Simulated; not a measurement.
**Al–CH–Ga⁺, triplet: the ladder up to UCCSDT(Q)**

Geometry: that of the Al–CH–Ga, doublet, kept fixed.

```yaml
atoms:
  - { symbol: Al, position_ang: [0.0000, -0.2232, 2.2888] }
  - { symbol: C, position_ang: [0.0000, 0.7565, 0.7022] }
  - { symbol: Ga, position_ang: [0.0000, -0.0708, -1.0168] }
  - { symbol: H, position_ang: [0.0000, 1.8549, 0.7027] }
```

Basis cc-pVDZ. Only valence electrons are correlated (noble-gas cores and the filled d shells of p-block atoms frozen), which leaves 10 electrons in 44 orbitals. Prefix R: restricted or restricted open-shell reference; prefix U: unrestricted. Active spaces: frontier = (10e, 10o) about the gap. No spin–orbit coupling is included, and no scalar relativity.

Full CI isn't at hand for all of this; UCCSDT(Q) serves as the reference, and is uncertain by about the last step of the cluster series. The frozen core follows each run's orbitals, which can shift R against U totals by a few meV for light atoms and by up to 0.1 eV past Ca.

Unrestricted rows (U) aren't spin-pure: their determinants' ⟨S²⟩ exceeds S(S+1) by up to 0.17, so they mix in states of higher spin.

```
UHF ⟨S²⟩                          : 2.172
T1 diagnostic (RCCSD)             : 0.0841
largest doubles amplitude (RCCSD) : 0.070
T1 diagnostic (UCCSD)             : 0.0427
```

```csv
level,E − E(UHF) (eV)
UMP2,-4.7330
UCCSD,-5.8041
UCCSD(T),-6.0240
```

(1) Estimate how far UCCSDT(Q) in cc-pVDZ lies from UCCSD(T). The table doesn't fix it; the size of (T) and the diagnostics are the guide.

(1) UCCSDT(Q) in cc-pVDZ lies 60 meV below UCCSD(T), which is 27 % of the (T) step (-220 meV). T1 is raised, the determinant isn't spin-pure, and the rest is a large part of (T). The miss exceeds 1 kcal/mol.

The other levels:

```
 level  E − E(UCCSDT(Q)) (meV)  wall time
UCCSDT                      18          –
```

Run but not shown, since their state, orbitals or frozen core can't be matched to the reference's or they repeat it: RHF, RMP2, RCCSD, RCCSD(T), BCCD(T), RCCSDT, RCCSDT(Q), CASSCF (frontier space), NEVPT2 (frontier space).

Timing: 107 timed runs behind this (inputs of 4 atoms) needed 1.8 s to 2.4 min of wall time each (median 22 s), on one thread of AMD EPYC 7B13. Among them: BCCD(T)/cc-pVDZ (6 runs), 14 to 54 s each; CCSD(T)/cc-pVDZ (12 runs), 16 to 91 s each; CCSDT(Q)/cc-pVDZ (12 runs), 30 s to 2.4 min each. Launch command: `dft run in.yaml --threads 1 --pin off --events-out ev --progress --plain --max-ram 2393MiB`. This isn't a like-for-like benchmark. The hosts were shared, and the program was a development build.
